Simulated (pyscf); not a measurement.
H₃C–GaH₂ + H₂O → CH₄ + HO–GaH₂, a four-centre exchange (singlet surface; C–Ga, H–O broken, C–H, Ga–O formed). Single points on ωB97X-D3(BJ)/def2-SVP structures (PySCF, gas phase). MP2 and CC: frozen core, UHF for open shells. ΔMP2 is the change of the MP2 total energy from the triple- to the quadruple-zeta basis. Energies in kJ/mol from the separated reactants.

Small-basis levels: PySCF, no dispersion term, spherical d functions. AM1 to PM7: differences of heats of formation from MOPAC, which are fitted to 298 K values and so differ in kind from electronic energies by zero-point and thermal terms. Cost: rough CPU time at the saddle relative to B3LYP/6-31G*+LANL2DZ, from one job on a shared machine.

```json
[
 {"level": "HF/3-21G", "barrier": "21.6", "reaction energy": "-146.9", "cost": "0.06"},
 {"level": "MP2/6-31G*+LANL2DZ", "barrier": "36.9", "reaction energy": "-135.8", "cost": "0.07"},
 {"level": "SVWN5/6-31G*+LANL2DZ", "barrier": "-45.3", "reaction energy": "-122.2", "cost": "0.6"},
 {"level": "BP86/6-31G*+LANL2DZ", "barrier": "6.1", "reaction energy": "-127.2", "cost": "0.9"},
 {"level": "PBE/6-31G*+LANL2DZ", "barrier": "-1.3", "reaction energy": "-126.1", "cost": "1"},
 {"level": "M06-2X/6-31G*+LANL2DZ", "barrier": "21.8", "reaction energy": "-117.7", "cost": "2"},
 {"level": "PM7", "barrier": "103.0", "reaction energy": "-68.0", "cost": "–"},
 {"level": "CCSD(T)/def2-TZVPP + ΔMP2(QZVPP)", "barrier": "50.5", "reaction energy": "-85.0", "cost": "–"}
]
```

Against the last row the barrier runs from -95.8 (SVWN5/6-31G*+LANL2DZ) to +52.5 kJ/mol (PM7). At SVWN5/6-31G*+LANL2DZ, PBE/6-31G*+LANL2DZ this geometry lies under one side, so the entry may be no barrier of that level: it is a single point on another level's saddle. CCSD(T)/def2-TZVPP + ΔMP2(QZVPP) has limits of its own. On the reactant side the descent ends in an adduct with a Ga–O contact, 61.2 kJ/mol under the separated species and 104.0 kJ/mol under the saddle at ωB97X-D3(BJ)/def2-TZVP. What is counted as formed (Ga–O) is already present as a longer contact in the reactant adduct; forming that adduct is a step of its own. One saddle was located; it need not be the lowest between these sides. The CCSD(T) − MP2 part came from the unnamed code, without density fitting, on the same reference. The frozen core leaves the outer d or s,p core shells of the metals and heavy elements correlated in the MP2 and CC values, and def2-TZVPP describes them poorly, which can shift differences by a few kcal/mol. In the def2 sets elements up to Kr have no core potential.
